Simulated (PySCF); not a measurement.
An EPR property job and its printed output. Input:

```
{"job": {"kind": "epr", "basis": "pcH-1"}, "charge": 0, "multiplicity": 2}
C     -1.730990    -0.972061     0.994723
C     -1.093107     0.150940     0.887211
C      0.042627     0.750154     0.174134
C     -0.451845     1.810809    -0.813291
N      0.839989    -0.237626    -0.555283
C      1.634652    -1.126269     0.259740
H     -1.488447    -1.895327     0.458594
H     -2.583807    -1.071856     1.652094
H      0.717981     1.223816     0.898903
H      0.391933     2.222946    -1.359512
H     -0.960570     2.609047    -0.280330
H     -1.147095     1.367296    -1.522645
H      0.238460    -0.765665    -1.180254
H      2.322911    -0.528257     0.857939
H      1.044579    -1.755524     0.940160
H      2.215131    -1.773478    -0.396922
```

The calculation used UKS B3LYP, pcH-1 on C H N, non-relativistic, mean-field spin-orbit, GIAO in PySCF 2.14.0. Isolated species at its GFN2-xTB geometry (one conformer only). Couplings are sensitive to structure, and on GFN2-xTB geometries they can be far from those on DFT ones.

Output of the driver script. Atoms in this output count from 0.

```
UKS, coarse grid
  cycle   1  E = -251.16197850  |g| = 3.27e-01
  cycle   2  E = -251.15829276  |g| = 3.52e-01
  cycle   3  E = -251.21921301  |g| = 4.71e-02
  cycle   4  E = -251.21961115  |g| = 3.76e-02
  cycle   5  E = -251.22033365  |g| = 8.59e-03
  cycle   6  E = -251.22038710  |g| = 4.10e-03
  cycle   7  E = -251.22040293  |g| = 2.26e-03
  cycle   8  E = -251.22041021  |g| = 8.84e-04
UKS, final grid
  cycle   1  E = -251.22039561  |g| = 9.59e-04
  cycle   2  E = -251.22039533  |g| = 1.52e-03
  cycle   3  E = -251.22039654  |g| = 2.56e-04
  cycle   4  E = -251.22039665  |g| = 1.99e-04
  cycle   5  E = -251.22039675  |g| = 9.87e-05
  cycle   6  E = -251.22039676  |g| = 1.99e-05
E = -251.22039676 Eh   <S^2> = 0.7583 (exact 0.7500)
g shifts (ppm)      1          2          3
  rmc          -159       -159       -159
  gc             33          9         15
  oz_so        -568         23        885
  total        -694       -127        741
hyperfine (MHz)  atom isotope    a_iso     a_fc   dipolar eigenvalues
    0   13C      -7.25      -7.25    -16.18      1.77     14.41
    1   13C     238.89     238.89    -78.92    -60.46    139.38
    2   13C      16.45      16.45     -5.04     -4.30      9.34
    3   13C       1.80       1.80     -1.58     -0.36      1.94
    4   14N       1.99       1.99     -6.86     -6.47     13.33
    5   13C      -3.35      -3.35     -0.76     -0.34      1.10
    6    1H     170.62     170.62     -4.32     -1.89      6.21
    7    1H     115.93     115.93     -6.21     -4.96     11.17
    8    1H      18.06      18.06     -7.26     -4.25     11.50
    9    1H       0.24       0.24     -2.05     -1.35      3.40
   10    1H       1.61       1.61     -4.04     -2.72      6.77
   11    1H      -0.82      -0.82     -3.21     -2.49      5.69
   12    1H      -7.06      -7.06     -9.37     -0.17      9.54
   13    1H       1.18       1.18     -2.10     -1.09      3.19
   14    1H      11.10      11.10     -2.63     -2.04      4.68
   15    1H       6.63       6.63     -1.57     -1.15      2.72
```

|g| in the SCF lines is the orbital gradient. In the g block, columns 1 to 3 are the principal axes in rising order; rmc is the relativistic mass correction, gc the gauge correction and oz_so the orbital-Zeeman/spin–orbit term. a_fc is the Fermi-contact part of a_iso, here all of it, since this run has no spin–orbit term in the hyperfine coupling.

(1) What does the output say about convergence, stability and spin contamination?

(2) What are the principal g values and g_iso?

(3) Which couplings shape the isotropic spectrum at natural abundance (0.05 mT or more)? Keep the log's numbering.

(4) What are the principal values of the full tensor of atom 1 (13C)?

## Answers

(1) The SCF converged after 14 cycles in all, 8 of them on the coarse grid; no stability test was run. The unrestricted determinant has ⟨S²⟩ = 0.7583 (exact 0.7500), so spin contamination is small.

(2) Adding the total shifts to 2.002319 gives 2.00162, 2.00219, 2.00306; their mean shift is -27 ppm, so g_iso = 2.00229.

(3) atom 6 (1H, I = 1/2): 170.6 MHz = 6.09 mT in magnitude, a 1:1 doublet; atom 7 (1H, I = 1/2): 115.9 MHz = 4.14 mT in magnitude, a 1:1 doublet; atom 8 (1H, I = 1/2): 18.1 MHz = 0.64 mT in magnitude, a 1:1 doublet; atom 12 (1H, I = 1/2): -7.1 MHz = 0.25 mT in magnitude, a 1:1 doublet; atoms 13, 14, 15 (1H, I = 1/2): mean 6.3 MHz = 0.22 mT in magnitude, a 1:3:3:1 quartet; atom 4 (14N, I = 1): 2.0 MHz = 0.07 mT in magnitude, a 1:1:1 triplet. Together 192 lines to first order. Class means assume fast exchange of nuclei equivalent by connectivity; if that motion is slow, each nucleus keeps its own coupling. The three 1H nuclei of mean +6.3 MHz run from 1.2 to 11.1 MHz in the frozen geometry.

(4) a_iso plus each dipolar eigenvalue: 159.97, 178.43, 378.27 MHz.

The species is `C=[C][C@H](C)NC` [radical]. The run used 250 basis functions and 6 iterations of the response equations.

Conformer computed: `[CH2:1]=[C:2][C@H:3]([CH3:4])[NH:5][CH3:6]`: C1–C2–C3–C4 112°, C2–C3–N5–C6 -71°.
Labels such as C1 count atoms from 1, the log's own numbers from 0.

Run time: the PySCF run behind this (16 atoms in its input) needed 73 s on one thread of Arm Neoverse N1, with a peak memory of 0.93 GiB. The host was shared with other jobs, which can slow a run.
